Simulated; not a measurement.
`O=C=CO` + NH₃ → `NC=C=O` + H₂O at 600 K and 1 bar (substitution at a C–O bond).

Isolated molecules relaxed with PBE0-D4/def2-TZVP; ΔE leaves out vibrations. CCSD(T)/CBS adds triple-zeta CCSD(T) − MP2 to the extrapolated MP2 energy (def2 sets, frozen cores). This one scheme is used for every species. Each species was taken in one conformer, which may not be the lowest.

```
 species  CCSD(T)/CBS energy (Eh)  H − E (kJ/mol)  S (J/(mol·K))
`O=C=CO`               -227.58142           136.2          331.0
     NH₃                -56.50880           112.4          219.5
`NC=C=O`               -207.72389           172.3          341.8
     H₂O                -76.37941            76.8          212.8
```

H − E and S are ideal-gas, rigid-rotor, harmonic terms from PBE0-D4/def2-TZVP, for one conformer and one mirror image of each species. 1 Eh = 2625.50 kJ/mol, R = 8.31446 J/(mol·K).

**Question.** By hand: ΔE, ΔH, ΔS and ΔG.

**Answer.** ΔE = (-207.72389) + (-76.37941) − (-227.58142) − (-56.50880) = -0.01308 Eh = -34.3 kJ/mol. Δ(H − E) = 172.3 + 76.8 − 136.2 − 112.4 = 0.5, so ΔH = -33.8 kJ/mol. ΔS = 341.8 + 212.8 − 331.0 − 219.5 = 4.1 J/(mol·K). ΔG = -33.8 − 600 × (4.1)/1000 = -36.3 kJ/mol.

**Question.** By hand: the equilibrium constant, and the temperature at which ΔG would vanish if ΔH and ΔS stayed fixed.

**Answer.** log₁₀ K = −ΔG/(RT ln 10) = 3.2. ΔH and −TΔS have one sign here, so there is no such temperature. One of them is within its doubt of zero, so this could turn.

The number of gas molecules stays the same, so ΔS is small and ΔH decides. A doubt of 5 kJ/mol in ΔE shifts log₁₀ K by 0.4 here. Other conformers and mirror images would add mixing entropy, several J/(mol·K) or more a flexible species. These are equilibria of isolated gas molecules and say nothing of rates. Largest T1 diagnostic: 0.016 (customary marks: 0.02 for closed shells, 0.045 for open ones).

Wall times of runs on species here (3 to 7 atoms): PBE0-D4/def2-TZVP relaxation (4 runs), 0.8 to 16 s each; PBE0-D4/def2-TZVP vibrational analysis (4 runs), 0.8 to 47 s each. They ran on 2 threads of various AMD EPYC and Arm Neoverse processors (where recorded). Some hosts were shared, and the program was a development build.
